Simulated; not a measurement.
## One elementary step

Start structure (CH5OSi, doublet), relaxed at PBE0-D4/def2-TZVP:

O1  (1.172, -0.568, 0.767)
C2  (0.458, -0.682, 1.721)
Si3  (-0.201, 0.860, -1.552)
H4  (0.807, -1.165, 2.654)
H5  (-0.585, -0.310, 1.717)
H6  (-0.830, 1.718, -2.598)
H7  (-1.229, 0.493, -0.539)
H8  (0.407, -0.344, -2.170)
(Å)

The step: CH₂O ([CH2][O]) + SiH₃ → CH₅OSi ([CH2][O][SiH3]); bonds formed: O1–Si3. Computed with an electronic-structure code (basis: def2-TZVPP and def2-QZVPP); correlated methods freeze the cores; orbitals are unrestricted. Extrapolation: Hartree–Fock as exp(−7.88 √X), correlation as X^−2.97. Energies below are by CCSD(T) at an estimated basis limit (MP2 extrapolated from triple and quadruple zeta, plus CCSD(T) − MP2 in triple zeta).

(1) What are the electronic barrier and the energy of the step, from the start structure to the end structure? (To be estimated.)

T1 diagnostic: at most 0.027. ⟨S²⟩ of the unrestricted Hartree–Fock references: 0.75 to 0.83 (a pure state has 0.75). The unrestricted reference is spin-contaminated, which hurts MP2 most.

Answers

(1) By the calculation: Barrier 27.6 kJ/mol; step energy -151.6 kJ/mol (downhill); reverse barrier, their difference, 179.3 kJ/mol. Barrier and step energy count from the start structure, the reverse barrier from the end structure.

The saddle point: One imaginary mode of 323i cm⁻¹.
```tsv
pair	start (Å)	saddle (Å)	end (Å)
O1–Si3	3.05	2.26	1.66
```

Zero-point energy (harmonic, PBE0-D4): ZPE is 130.5 kJ/mol at the start and 132.6 kJ/mol at the saddle, so the barrier goes from 27.6 to 29.7 kJ/mol.

Radical steps of this kind take place in plasma deposition and etching.

Labels in which every atom is bracketed show which atoms are joined, not bond orders.

For scale, one of the runs: CCSD(T)/def2-TZVPP, 174 basis functions, launched by `dft run in.yaml --threads 4 --pin off --events-out ev --progress --plain --max-ram 9574MiB`. Time: 57 s of wall clock on 4 CPU threads of an Arm Neoverse V1; the host was shared. Peak host memory: 3.8 GiB.
